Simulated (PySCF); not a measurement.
Isomers of C4H4O2 and their computed core-level spectra.

The calculation used delta-SCF UKS SCAN, pcX-2 on the ionised atom, pcseg-1 elsewhere, spin-free X2C in PySCF 2.14.0. Geometries: GFN2-xTB; isolated species, one conformer each.

Line lists (1s up to Mg, 2p3/2 beyond; areas count atoms within a level, one atom standing for each set equivalent by bonding):
1. C 1s: 291.17 (area 1), 291.42 (area 1), 292.79 (area 1), 295.34 (area 1) eV; O 1s: 537.91 (area 1), 539.77 (area 1) eV
2. C 1s: 290.92 (area 1), 291.81 (area 1), 292.58 (area 1), 294.78 (area 1) eV; O 1s: 537.90 (area 1), 539.95 (area 1) eV
3. C 1s: 291.33 (area 1), 291.62 (area 1), 293.23 (area 1), 294.54 (area 1) eV; O 1s: 537.43 (area 1), 539.56 (area 1) eV
4. C 1s: 290.46 (area 1), 291.05 (area 1), 292.30 (area 1), 295.23 (area 1) eV; O 1s: 538.14 (area 1), 540.31 (area 1) eV

Structures:
A. `O=C1CC=CO1`
B. `O=C1C=CCO1`
C. `C#CC(=O)OC`
D. `C#CCC(=O)O`

Question: Match each list to its structure.

Answer: 
- 1 = C: another candidate has the same counts of sites, so positions decide. C 1s: 291.17 terminal alkyne carbon, 291.42 alkyne carbon, 292.79 methoxy carbon, 295.34 ester carbonyl carbon; O 1s: 537.91 ester carbonyl oxygen, 539.77 ester single-bonded oxygen.
- 2 = A: another candidate has the same counts of sites, so positions decide. C 1s: 290.92 alkene CH carbon, 291.81 sp3 carbon next to a carbonyl, 292.58 vinylic carbon bearing oxygen, 294.78 ester carbonyl carbon; O 1s: 537.90 ester carbonyl oxygen, 539.95 ester single-bonded oxygen.
- 3 = B: another candidate has the same counts of sites, so positions decide. C 1s: 291.33 alkene CH carbon, 291.62 alkene CH carbon, 293.23 sp3 carbon bound to oxygen, 294.54 ester carbonyl carbon; O 1s: 537.43 ester carbonyl oxygen, 539.56 ester single-bonded oxygen.
- 4 = D: another candidate has the same counts of sites, so positions decide. C 1s: 290.46 terminal alkyne carbon, 291.05 alkyne carbon, 292.30 sp3 carbon next to a carbonyl, 295.23 carboxylic acid carbon; O 1s: 538.14 acid carbonyl oxygen, 540.31 acid hydroxyl oxygen.

2 of these hole states are spin-contaminated (⟨S²⟩ up to 0.86, against 0.75; counted from 0.85) and less certain.

Run times: 4 timed runs behind this (inputs of 10 atoms) took 35 to 48 s of wall time each, on one thread (processor not recorded).
